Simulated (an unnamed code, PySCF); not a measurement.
Pulling on the C1–H3 bond in C2H4 (SMILES C=C) (multiplicity 1 held, fragments rigid). Energies count from the point at 1.083 Å.
Geometry at that point (charge 0, multiplicity 1):
```xyz
6

C     -0.66203    -0.00498    -0.01849
C      0.66203     0.00498     0.01849
H     -1.23919     0.91177    -0.00780
H     -1.22385    -0.93029    -0.06098
H      1.23919    -0.91177     0.00780
H      1.22385     0.93029     0.06098
```

Unrestricted levels (U-) break spin symmetry where that is lower. Active spaces are followed from a long bond inwards. Levels need not reach the same state.

Frozen-core correlation. Rows in 3-21G, 6-31G* carry no dispersion term and start afresh at each structure (6-31G* with six Cartesian d functions). MP2/6-31G* freezes PySCF's default core.

Codes used: unnamed code (Gaussian basis) for Hartree–Fock, density functionals and correlated methods; PySCF for 3-21G rows, 6-31G* rows. Values without a source in brackets are computed.

Other levels give for the energy at R = 3.467 Å: U-PBE/cc-pVTZ 116.07; U-B3LYP/cc-pVTZ 118.39; U-wB97X-V/cc-pVTZ 120.17; FIC-MRCISD+Q on CASSCF(2,2)/cc-pVTZ 118.19 kcal/mol.

**Question.** What do these common cheap choices give for the same quantity: R-HF/3-21G, R-HF/6-31G*, U-HF/6-31G*, R-B3LYP/6-31G*, U-B3LYP/6-31G*, R-MP2/6-31G*?

**Answer.** R-HF/3-21G 210.12; R-HF/6-31G* 205.13; U-HF/6-31G* 91.68; R-B3LYP/6-31G* 157.70; U-B3LYP/6-31G* 118.68; R-MP2/6-31G* 145.68 kcal/mol. They span 91.68 to 210.12 kcal/mol.

Doubts at one or more of the structures used: a restricted determinant that unrestricted orbitals would lower (R-HF/3-21G, R-HF/6-31G*, R-B3LYP/6-31G*, R-MP2/6-31G*); a spin-contaminated determinant (U-HF/6-31G*, U-B3LYP/6-31G*, U-PBE/cc-pVTZ, U-B3LYP/cc-pVTZ, U-wB97X-V/cc-pVTZ).

The unnamed code is a first-principles code.
